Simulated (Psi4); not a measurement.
# CH4OSi (SMILES CO[SiH]) at CAM-B3LYP/jun-cc-pVTZ (density fitting, sweep point 8)

Aim: the vertical ionisation energy of CH4OSi at CAM-B3LYP/jun-cc-pVTZ (density fitting, sweep point 8), from 2 runs. The job is set up through a Python script.

Program for the calculation: Psi4 1.11.

## 1. The structure to begin with

CH4OSi has 7 atoms, charge 0, and is taken as a singlet. As SMILES, `CO[SiH]`. The coordinates come from a PBE0-D4/def2-TZVP relaxation. This is one conformer, not always the lowest.

Bond lengths: C1–O2 1.410 Å, O2–Si3 1.639 Å, C1–H4 1.092 Å, C1–H5 1.095 Å, C1–H6 1.092 Å, Si3–H7 1.552 Å. Angles: C1–O2–Si3 130.6°, O2–C1–H4 109.2°, O2–C1–H5 110.9°, O2–C1–H6 109.2°, O2–Si3–H7 97.1°, H4–C1–H5 109.5°, H4–C1–H6 108.5°, H5–C1–H6 109.5°.

## 2. A single-point energy at CAM-B3LYP/jun-cc-pVTZ (density fitting, sweep point 8)

File calc.py:

```python
import psi4

psi4.set_memory(1600000000)
psi4.set_num_threads(1)
psi4.core.set_output_file('ch4osi.out', False)

molecule = psi4.geometry("""
0 1
C     -0.512400     0.485500    -0.338500
O     -0.443200    -0.446500     0.717600
Si     0.796900    -1.387300     1.229900
H     -1.296400     0.180800    -1.035500
H      0.443800     0.547500    -0.868700
H     -0.769300     1.467500     0.065400
H      1.841700    -0.915600     0.184100
symmetry c1
""")

psi4.set_options({
    'basis': 'jun-cc-pVTZ',
    'reference': 'rks',
    'puream': True,
    'scf_type': 'df',
    'dft_radial_points': 99,
    'dft_spherical_points': 590,
})

energy_value = psi4.energy('cam-b3lyp', molecule=molecule)
print(f'cam-b3lyp energy: {energy_value:.10f} Eh')
for k, v in sorted(psi4.core.scalar_variables().items()):
    print(f'{k:45s} {v:18.10f}')
```

On the command line:

```console
python calc.py
```

ch4osi.out:

```text
[...]
  Running in c1 symmetry.
[...]
  Nuclear repulsion =  101.069904478392957
[...]
  Multiplicity = 1
[...]
  Nalpha       = 16
  Nbeta        = 16
[...]
    Number of basis functions: 177
[...]
   @DF-RKS iter   1:  -405.01898022498642   -5.16147e-01   3.95847e-03 ADIIS/DIIS
[...]
   @DF-RKS iter   8:  -405.21864260581197   -7.53217e-08   4.84700e-07 DIIS
[...]
    Orbital Energies [Eh]
    ---------------------
    Doubly Occupied:
       1A    -66.229672     2A    -19.223825     3A    -10.302043
       4A     -5.369322     5A     -3.732080     6A     -3.727745
       7A     -3.722820     8A     -1.112414     9A     -0.780589
      10A     -0.607722    11A     -0.536949    12A     -0.535281
      13A     -0.473062    14A     -0.389352    15A     -0.388218
      16A     -0.288845
[...]
  @DF-RKS Final Energy:  -405.21864260581197
   => Energetics <=
    Nuclear Repulsion Energy =            101.0699044783929565
    One-Electron Energy =                -759.0548656040874675
    Two-Electron Energy =                 279.9149340140727986
    DFT Exchange-Correlation Energy =     -27.1486154941902313
    Empirical Dispersion Energy =           0.0000000000000000
    VV10 Nonlocal Energy =                  0.0000000000000000
    Total Energy =                       -405.2186426058119650
[...]
 Multipole Moments:
 ------------------------------------------------------------------------------------
     Multipole            Electronic (a.u.)      Nuclear  (a.u.)        Total (a.u.)
 ------------------------------------------------------------------------------------
 L = 1.  Multiply by 2.5417464519 to convert [e a0] to [Debye]
 Dipole X            :          0.3637086           -0.3626770            0.0010316
 Dipole Y            :         -3.1949435            3.6121422            0.4171987
 Dipole Z            :          3.5605523           -4.0483827           -0.4878304
 Magnitude           :                                                    0.6418990
[...]
```

The script printed:

```text
cam-b3lyp energy: -405.2186426058 Eh
CURRENT ENERGY                                   -405.2186426058
CURRENT REFERENCE ENERGY                         -405.2186426058
DD SOLVATION ENERGY                                 0.0000000000
DFT FUNCTIONAL TOTAL ENERGY                      -405.2186426058
DFT TOTAL ENERGY                                 -405.2186426058
DFT VV10 ENERGY                                     0.0000000000
DFT XC ENERGY                                     -27.1486154942
GRID ELECTRONS ALPHA                               16.0000005214
GRID ELECTRONS BETA                                16.0000005214
GRID ELECTRONS TOTAL                               32.0000010429
NUCLEAR REPULSION ENERGY                          101.0699044784
ONE-ELECTRON ENERGY                              -759.0548656041
PCM POLARIZATION ENERGY                             0.0000000000
PE ENERGY                                           0.0000000000
SCF ITERATION ENERGY                             -405.2186426058
SCF ITERATIONS                                      8.0000000000
SCF TOTAL ENERGY                                 -405.2186426058
TWO-ELECTRON ENERGY                               279.9149340141
XC GRID RADIAL POINTS                              99.0000000000
XC GRID SPHERICAL POINTS                          590.0000000000
XC GRID TOTAL POINTS                           392584.0000000000
```

It took 30 s on 1 thread of AMD EPYC 9R14 (Zen 4), shared host; peak memory 1.2 GiB.

## 3. The doublet cation at the same level

File ch4osi.py:

```python
import psi4

psi4.set_memory(1600000000)
psi4.set_num_threads(1)
psi4.set_output_file('run.log', False)

mol = psi4.geometry("""
1 2
C     -0.512400     0.485500    -0.338500
O     -0.443200    -0.446500     0.717600
Si     0.796900    -1.387300     1.229900
H     -1.296400     0.180800    -1.035500
H      0.443800     0.547500    -0.868700
H     -0.769300     1.467500     0.065400
H      1.841700    -0.915600     0.184100
units angstrom
symmetry c1
""")

options = {'basis': 'jun-cc-pVTZ', 'reference': 'uks', 'puream': True, 'scf_type': 'df', 'dft_radial_points': 99, 'dft_spherical_points': 590, 'maxiter': 150}
psi4.set_options(options)

energy_value, wavefunction = psi4.energy('cam-b3lyp', return_wfn=True)
print(f'total energy {energy_value:.8f} hartree = {energy_value * 27.211386:.5f} eV')
```

On the command line:

```console
python ch4osi.py
```

run.log:

```text
[...]
  Running in c1 symmetry.
[...]
  Nuclear repulsion =  101.069904478392957
[...]
  Multiplicity = 2
[...]
  Nalpha       = 16
  Nbeta        = 15
[...]
    Number of basis functions: 177
[...]
   @DF-UKS iter   1:  -404.68648005662163   -1.83647e-01   3.83431e-03 DIIS/ADIIS
[...]
   @DF-UKS iter   9:  -404.88871795334040   -8.89701e-07   8.35299e-07 DIIS
[...]
   @S^2 Observed:                7.602268904E-01
[...]
    Orbital Energies [Eh]
    ---------------------
    Alpha Occupied:
       1A    -66.556526     2A    -19.464934     3A    -10.490242
       4A     -5.691232     5A     -4.053118     6A     -4.050232
       7A     -4.046947     8A     -1.342922     9A     -0.986617
      10A     -0.848791    11A     -0.759259    12A     -0.734482
      13A     -0.723261    14A     -0.607401    15A     -0.603116
      16A     -0.598152
    Alpha Virtual:
      17A     -0.288125    18A     -0.190010    19A     -0.128395
      20A     -0.116973    21A     -0.090397    22A     -0.083218
      23A     -0.082377    24A     -0.073806    25A     -0.058026
[...]
  @DF-UKS Final Energy:  -404.88871795334040
   => Energetics <=
    Nuclear Repulsion Energy =            101.0699044783929565
    One-Electron Energy =                -750.9314611247721132
    Two-Electron Energy =                 271.9453011895323016
    DFT Exchange-Correlation Energy =     -26.9724624964934954
    Empirical Dispersion Energy =           0.0000000000000000
    VV10 Nonlocal Energy =                  0.0000000000000000
    Total Energy =                       -404.8887179533404037
[...]
 Multipole Moments:
 ------------------------------------------------------------------------------------
     Multipole            Electronic (a.u.)      Nuclear  (a.u.)        Total (a.u.)
 ------------------------------------------------------------------------------------
 L = 1.  Multiply by 2.5417464519 to convert [e a0] to [Debye]
 Dipole X            :          1.4517694           -0.3626770            1.0890924
 Dipole Y            :         -4.2215032            3.6121422           -0.6093610
 Dipole Z            :          4.2451671           -4.0483827            0.1967844
 Magnitude           :                                                    1.2633951
[...]
```

The script printed:

```text
total energy -404.88871795 hartree = -11017.58319 eV
```

It took 57 s on 1 thread of AMD EPYC 9R14 (Zen 4), shared host; peak memory 1.2 GiB.

## 4. What came out

Level: CAM-B3LYP/jun-cc-pVTZ (density fitting, sweep point 8).

| quantity | value |
| --- | --- |
| singlet CH4OSi: total energy | -405.21864 Eh |
| singlet CH4OSi: dipole moment | 1.63 D |
| singlet CH4OSi: HOMO energy | -7.86 eV |
| singlet CH4OSi: LUMO energy | -0.99 eV |
| singlet CH4OSi: HOMO–LUMO gap | 6.87 eV |
| doublet cation: total energy | -404.88872 Eh |
| doublet cation: HOMO energy (highest over α and β) | -16.28 eV |
| doublet cation: LUMO energy (lowest over α and β) | -10.11 eV |
| doublet cation: ⟨S²⟩ | 0.760 |
| vertical ionisation energy (to the doublet cation) | 8.978 eV |

What this shows: The vertical ionisation energy comes to 8.98 eV (207 kcal/mol). The negative HOMO energy of the first species, 7.86 eV, lies 1.12 eV below that difference.
